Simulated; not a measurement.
Reaction: C2H2O (SMILES C=C=O) + H+ → C2H3O+ (SMILES C=C=[OH+])
Each species at its own B3LYP-D3(BJ)/def2-TZVP minimum, one conformer. The cation is ketene protonated on oxygen; protonation on the CH2 carbon gives the much more stable acetylium ion, CH3CO+, and a larger proton affinity.

Total energies in hartree. Open shells are spin-unrestricted; no spin-orbit coupling. Cores are frozen in correlated methods. No relativity.

| species | HF/cc-pVTZ | CCSD(T)/cc-pVTZ | HF/cc-pVQZ | CCSD(T)/cc-pVQZ | CCSD(T)/cc-pVDZ | CCSDT(Q)/cc-pVDZ |
|---|---|---|---|---|---|---|
| 1: C2H2O (SMILES C=C=O) | -151.78469 | -152.35813 | -151.79577 | -152.40356 | -152.20848 | -152.21075 |
| 2: C2H3O+ (SMILES C=C=[OH+]) | -152.05050 | -152.61702 | -152.06127 | -152.66074 | -152.46892 | -152.47103 |

Question: Work out the proton affinity at the oxygen site (0 K, harmonic B3LYP-D3(BJ) zero-point energies), positive where energy is released in kJ/mol: take Hartree-Fock from cc-pVQZ, extrapolate the CCSD(T) correlation energy as X^-3 (X = 3, 4), and add CCSDT(Q) - CCSD(T) in cc-pVDZ. The further terms named in the bracket sum to -0.01142 hartree. 1 hartree = 2625.5 kJ/mol.

Answer: 
Species 1: correlation (64·(-0.60779) - 27·(-0.57344))/37 = -0.63286; step -0.00227; E1 = -151.79577 + (-0.63286) + (-0.00227) = -152.43090
H+ has no electrons: E = 0
Species 2: correlation (64·(-0.59947) - 27·(-0.56652))/37 = -0.62351; step -0.00211; E2 = -152.06127 + (-0.62351) + (-0.00211) = -152.68689
+1·E1 -1·E2 -0.01142 = 0.24457 hartree = 642.1 kJ/mol.
